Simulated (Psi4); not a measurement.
**CH5BN− (SMILES [BH3-]N=C) at HSE06/aug-cc-pVDZ**

Aim: the energy change on altering one bond length of CH5BN− at HSE06/aug-cc-pVDZ, from 2 runs. 

The results are computed with Psi4 1.11.

1 further run of the same task is left out (set aside as unsound or not needed).

### 1 Starting point

CH5BN−: 8 atoms, total charge -1, spin state singlet. SMILES: `[BH3-]N=C`. The shape is that of a GFN2-xTB optimisation.

Bond lengths: B1–N2 1.547 Å, N2–C3 1.237 Å, B1–H4 1.227 Å, B1–H5 1.222 Å, B1–H6 1.227 Å, C3–H7 1.118 Å, C3–H8 1.106 Å. Angles: B1–N2–C3 122.9°, N2–B1–H4 109.8°, N2–B1–H5 108.3°, N2–B1–H6 109.4°, N2–C3–H7 126.8°, N2–C3–H8 120.8°, H4–B1–H5 110.1°, H4–B1–H6 109.4°, H5–B1–H6 109.9°, H7–C3–H8 112.4°.

### 2 A single-point energy at HSE06/aug-cc-pVDZ

File calc.py:

```python
import psi4

psi4.set_memory('1600 MB')
psi4.set_num_threads(1)
psi4.core.set_output_file('run.log', False)

m = psi4.geometry("""
-1 1
B
N 1 1.546649
C 2 1.236894 1 122.86669
H 1 1.227342 2 109.77161 3 -58.27377
H 1 1.222397 4 110.05819 2 119.094
H 1 1.226915 5 109.92617 4 -120.54684
H 3 1.118083 2 126.76941 1 0.06431
H 3 1.10638 7 112.40291 2 179.87031
symmetry c1
no_reorient
no_com
""")

options = {'basis': 'aug-cc-pVDZ', 'puream': True, 'e_convergence': 1e-09, 'd_convergence': 1e-08, 'scf_type': 'pk', 'dft_radial_points': 99, 'dft_spherical_points': 590}
psi4.set_options(options)

E, wfn = psi4.energy('HSE06', molecule=m, return_wfn=True)
psi4.oeprop(wfn, 'DIPOLE', 'WIBERG_LOWDIN_INDICES', 'MULLIKEN_CHARGES', title='HSE06')
print(f'total energy {E:.8f} hartree = {E * 27.211386:.5f} eV')
for k, v in sorted(psi4.core.scalar_variables().items()):
    print(f'{k:45s} {v:18.10f}')
```

The run is started by

```bash
python calc.py
```

run.log:

```text
[...]
  Running in c1 symmetry.
[...]
  Nuclear repulsion =   63.941248251044826
[...]
  Multiplicity = 1
[...]
  Nalpha       = 12
  Nbeta        = 12
[...]
    Number of basis functions: 114
[...]
   @RKS iter   1:  -120.08707627198683   -3.04546e-01   7.73043e-03 ADIIS/DIIS
[...]
   @RKS iter  12:  -120.58207775032187   -1.30740e-12   2.35178e-09 DIIS
[...]
    Orbital Energies [Eh]
    ---------------------
    Doubly Occupied:
       1A    -14.159019     2A    -10.058225     3A     -6.496843
       4A     -0.701271     5A     -0.412860     6A     -0.307906
       7A     -0.246131     8A     -0.176373     9A     -0.155809
      10A     -0.082747    11A     -0.059179    12A     -0.018409
[...]
  @RKS Final Energy:  -120.58207775032187
   => Energetics <=
    Nuclear Repulsion Energy =             63.9412482510448257
    One-Electron Energy =                -293.0001185536460753
    Two-Electron Energy =                 122.7319311573365468
    DFT Exchange-Correlation Energy =     -14.2551386050571818
    Empirical Dispersion Energy =           0.0000000000000000
    VV10 Nonlocal Energy =                  0.0000000000000000
    Total Energy =                       -120.5820777503218721
[...]
 Multipole Moments:
 ------------------------------------------------------------------------------------
     Multipole            Electronic (a.u.)      Nuclear  (a.u.)        Total (a.u.)
 ------------------------------------------------------------------------------------
 L = 1.  Multiply by 2.5417464519 to convert [e a0] to [Debye]
 Dipole X            :          0.0043718           -0.0068805           -0.0025088
 Dipole Y            :          0.7301661           -1.5071693           -0.7770031
 Dipole Z            :          2.5099341           -0.9405656            1.5693684
 Magnitude           :                                                    1.7511874
[...]
  Mulliken Charges: (a.u.)
   Center  Symbol    Alpha    Beta     Spin     Total
       1     B     3.48614  3.48614  0.00000 -1.97228
       2     N     3.68860  3.68860  0.00000 -0.37720
       3     C     2.69676  2.69676  0.00000  0.60649
       4     H     0.29299  0.29299  0.00000  0.41402
       5     H     0.20242  0.20242  0.00000  0.59515
       6     H     0.28487  0.28487  0.00000  0.43026
       7     H     0.66441  0.66441  0.00000 -0.32881
       8     H     0.68381  0.68381  0.00000 -0.36762
   Total alpha = 12.00000, Total beta = 12.00000, Total charge = -1.00000
[...]
```

The script printed:

```text
total energy -120.58207775 hartree = -3281.20546 eV
CURRENT ENERGY                                   -120.5820777503
CURRENT REFERENCE ENERGY                         -120.5820777503
DD SOLVATION ENERGY                                 0.0000000000
DFT FUNCTIONAL TOTAL ENERGY                      -120.5820777503
DFT TOTAL ENERGY                                 -120.5820777503
DFT VV10 ENERGY                                     0.0000000000
DFT XC ENERGY                                     -14.2551386051
GRID ELECTRONS ALPHA                               12.0000006618
GRID ELECTRONS BETA                                12.0000006618
GRID ELECTRONS TOTAL                               24.0000013237
NUCLEAR REPULSION ENERGY                           63.9412482510
ONE-ELECTRON ENERGY                              -293.0001185536
PCM POLARIZATION ENERGY                             0.0000000000
PE ENERGY                                           0.0000000000
SCF ITERATION ENERGY                             -120.5820777503
SCF ITERATIONS                                     12.0000000000
SCF TOTAL ENERGY                                 -120.5820777503
TWO-ELECTRON ENERGY                               122.7319311573
XC GRID RADIAL POINTS                              99.0000000000
XC GRID SPHERICAL POINTS                          590.0000000000
XC GRID TOTAL POINTS                           448175.0000000000
```

It took 83 s on 1 thread of Intel Xeon Platinum 8488C (Sapphire Rapids), shared host; peak memory 0.84 GiB.

### 3 The distorted shape

File job.json:

```json
{
  "schema_name": "qcschema_input",
  "schema_version": 1,
  "molecule": {
    "schema_name": "qcschema_molecule",
    "schema_version": 2,
    "symbols": ["B", "N", "C", "H", "H", "H", "H", "H"],
    "geometry": [0.47332915, 1.98965673, 0.2927318, 1.43933825, -0.61060642, -0.62807504, 0.01270841, -2.40556278, -1.08223292, -1.01777814, 2.86499677, -1.25313975, 2.29028192, 3.39695467, 0.52569724, -0.75606053, 1.69661501, 2.6405899, -2.09284334, -2.42326951, -0.90741436, 0.77375781, -4.24114825, -1.7323743],
    "molecular_charge": -1,
    "molecular_multiplicity": 1,
    "fix_symmetry": "c1"
  },
  "driver": "energy",
  "model": {
    "method": "hse06",
    "basis": "aug-cc-pVDZ"
  },
  "keywords": {
    "reference": "rks",
    "puream": true,
    "e_convergence": 1e-09,
    "d_convergence": 1e-08,
    "scf_type": "pk",
    "dft_radial_points": 99,
    "dft_spherical_points": 590,
    "scf_properties": ["MAYER_INDICES", "DIPOLE", "LOWDIN_CHARGES"]
  }
}
```

The run is started by

```bash
psi4 --qcschema job.json -n 1 --memory 1600MB
```

stdout:

```text
[...]
  Running in c1 symmetry.
[...]
  Nuclear repulsion =   63.480371520921459
[...]
  Multiplicity = 1
[...]
  Nalpha       = 12
  Nbeta        = 12
[...]
    Number of basis functions: 114
[...]
   @RKS iter   1:  -120.08483794117311   -3.29804e-01   7.69643e-03 DIIS/ADIIS
[...]
   @RKS iter  12:  -120.57581562747573   -4.19220e-12   3.83114e-09 DIIS
[...]
    Orbital Energies [Eh]
    ---------------------
    Doubly Occupied:
       1A    -14.163261     2A    -10.062382     3A     -6.518123
       4A     -0.705537     5A     -0.416445     6A     -0.308930
       7A     -0.249336     8A     -0.175461     9A     -0.155645
      10A     -0.087308    11A     -0.055112    12A     -0.022339
[...]
  @RKS Final Energy:  -120.57581562747573
   => Energetics <=
    Nuclear Repulsion Energy =             63.4803715209214587
    One-Electron Energy =                -291.9982258727089857
    Two-Electron Energy =                 122.1645642611475751
    DFT Exchange-Correlation Energy =     -14.2225255368357857
    Empirical Dispersion Energy =           0.0000000000000000
    VV10 Nonlocal Energy =                  0.0000000000000000
    Total Energy =                       -120.5758156274757340
[...]
 Multipole Moments:
 ------------------------------------------------------------------------------------
     Multipole            Electronic (a.u.)      Nuclear  (a.u.)        Total (a.u.)
 ------------------------------------------------------------------------------------
 L = 1.  Multiply by 2.5417464519 to convert [e a0] to [Debye]
 Dipole X            :          1.6786875           -1.7993419           -0.1206544
 Dipole Y            :         -1.9863833            0.3059107           -1.6804726
 Dipole Z            :         -1.1225037            0.3984555           -0.7240482
 Magnitude           :                                                    1.8337915
[...]
```

The result, in JSON:

```text
{
 "driver": "energy",
 "model": {
  "method": "hse06",
  "basis": "aug-cc-pVDZ"
 },
 "success": true,
 "return_result": -120.57581562747573,
 "properties": {
  "calcinfo_nbasis": 114,
  "calcinfo_nmo": 114,
  "calcinfo_nalpha": 12,
  "calcinfo_nbeta": 12,
  "calcinfo_natom": 8,
  "nuclear_repulsion_energy": 63.48037152092146,
  "return_energy": -120.57581562747573,
  "scf_one_electron_energy": -291.998225872709,
  "scf_two_electron_energy": 122.16456426114758,
  "scf_xc_energy": -14.222525536835786,
  "scf_dipole_moment": [-0.12065439684337198, -1.6804725908741676, -0.7240482259080259],
  "scf_total_energy": -120.57581562747573,
  "scf_iterations": 12
 }
}
```

Wall time 75 s (1 thread of Intel Xeon Platinum 8488C (Sapphire Rapids), shared host); peak memory 0.85 GiB.

### 4 Results

Level: HSE06/aug-cc-pVDZ.

```
                                                              quantity          value
                                             first shape: total energy  -120.58208 Eh
                                              first shape: HOMO energy       -0.50 eV
                                              first shape: LUMO energy        2.95 eV
    first shape: HOMO–LUMO gap (to an unbound level, set by the basis)        3.45 eV
                                         distorted shape: total energy  -120.57582 Eh
                                          distorted shape: HOMO energy       -0.61 eV
                                          distorted shape: LUMO energy        2.93 eV
distorted shape: HOMO–LUMO gap (to an unbound level, set by the basis)        3.54 eV
     energy change with the B1–H6 bond stretched from 1.227 to 1.411 Å       0.170 eV
```

With the B1–H6 bond stretched from 1.227 to 1.411 Å the energy rises by 0.17 eV (16.4 kJ/mol). The first shape isn't relaxed at this level, so the change isn't measured from a minimum. Mulliken charges (first shape) run from -1.97 on B1 to +0.61 on C3; in a basis this large or diffuse they mean little.
